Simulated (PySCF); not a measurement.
# Highest orbital energy against ionisation energy along group 16

Calculated with PySCF 2.14, no spin-orbit coupling. Each cell gives −ε(HOMO) / ΔSCF in eV; NIST values include spin-orbit coupling, (s) semi-empirical, (t) theoretical.

| species | UHF | LDA | PBE | PBE0 | r2SCAN | NIST (lowest levels) |
| --- | --- | --- | --- | --- | --- | --- |
| O (aug-cc-pwCVTZ, non-relativistic) | 14.199 / 12.029 | 7.454 / 14.009 | 7.598 / 14.066 | 9.484 / 13.853 | 7.926 / 13.721 | 13.618 |
| S (aug-cc-pwCVTZ, non-relativistic) | 10.333 / 9.241 | 6.175 / 10.572 | 6.162 / 10.438 | 7.425 / 10.410 | 6.421 / 10.379 | 10.360 |
| Se (aug-cc-pwCVTZ-PP with ECP10MDF, ECP) | 9.462 / 8.547 | 5.791 / 9.855 | 5.697 / 9.615 | 6.852 / 9.608 | 5.982 / 9.662 | 9.752 |
| Te (aug-cc-pwCVTZ-PP with ECP28MDF, ECP) | 8.507 / 7.739 | 5.407 / 9.005 | 5.277 / 8.738 | 6.294 / 8.736 | 5.511 / 8.752 | 9.010 |
| Po (aug-cc-pwCVTZ-PP with ECP60MDF, ECP) | 7.977 / 7.270 | 5.169 / 8.615 | 4.999 / 8.314 | 5.949 / 8.292 | 5.196 / 8.260 | 8.418 |

**Question.** How far is −ε(HOMO) from ΔSCF on average for each method, and why?

**Answer.** UHF 1.13 eV; LDA -4.41 eV; PBE -4.29 eV; PBE0 -2.98 eV; r2SCAN -3.95 eV. Hartree-Fock orbital energies lack relaxation and so exceed the ΔSCF value; semilocal functionals have convex E(N) from self-interaction, so their HOMO lies far too high; exact exchange moves hybrids part of the way back.
